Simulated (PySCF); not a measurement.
# C5H7F: the cost of one run

Programs: PySCF 2.14.0, with density-fitted response routines of our own. Each step states its level of theory. These are calculated values for one molecule in the gas phase, unless marked as measured. Atoms are numbered from 0 throughout.

## (1) The starting structure

13 atoms, charge 0, multiplicity 1; geometry from: GFN2-xTB. The atoms were then displaced at random by about 0.01 Å, so the start is not that level's minimum.

Bonds of the start (Å): F0–C1 1.36, C1–C2 1.54, C2–C3 1.48, C3–C4 1.51, C4–C5 1.51, C5–C1 1.51, C5–C3 1.52, C1–H6 1.11, C2–H7 1.11, C2–H8 1.06, C3–H9 1.10, C4–H10 1.06, C4–H11 1.07, C5–H12 1.08.

## (2) Geometry optimisation at PBE0-D3(BJ)/def2-SVP

What the job is given:

```
{"job": {"xc": "PBE0", "basis": "def2-SVP", "d3": "d3bj", "grid": 1, "shake": 0.01, "kind": "geom"}, "charge": 0, "multiplicity": 1}
F      0.987890     1.764680    -0.764790
C      0.886490     0.799050     0.186870
C      0.987280    -0.641530    -0.346530
C     -0.349260    -0.918580     0.221070
C     -1.358930     0.001800    -0.432490
C     -0.507730     0.511460     0.704120
H      1.630960     1.066400     0.958960
H      1.824970    -1.196330     0.127920
H      1.090710    -0.712690    -1.401190
H     -0.670990    -1.835660     0.728450
H     -1.177920     0.363650    -1.414450
H     -2.394320    -0.139610    -0.184740
H     -0.943340     0.920480     1.606490
```

Started as:

```
$ OMP_NUM_THREADS=1 python probes_run.py task.json out
```

This one command runs all jobs of the session in turn.

Q: Estimate the wall time and peak memory of this first job on 1 thread of Arm Neoverse N1, shared host.

About 82 s, with a peak of 0.51 GiB.
